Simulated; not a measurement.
Zinc-blende ZnTe, treated with r²SCAN (plane waves, PAW).

Settings: plane-wave cutoff 600 eV, 10×10×10 k mesh, scalar-relativistic PAW data made under PBE.

Computed at the level's own relaxed cell.

Hill averages of the elastic tensor: K = 49.8 GPa, G = 25.2 GPa. Volume 28.562 Å³/atom, mean atomic mass 96.505 u.

**Question.** Work out the density, the sound velocities of a polycrystal and the elastic Debye temperature at this level.

**Answer.** ρ = 1.66054 × 96.505/28.562 = 5.611 g/cm³. v_l = √[(K + 4G/3)/ρ] = 3.855 km/s and v_t = √(G/ρ) = 2.119 km/s. The mean follows from 3/v_m³ = 1/v_l³ + 2/v_t³: v_m = 2.362 km/s. Θ_D = (ħ/k_B) v_m (6π²/V)^(1/3) = 76.38 K Å s/km × 2.362 × 1.2751 Å⁻¹ = 230 K, counting all atoms of the cell.

The program is a code for electronic structure.
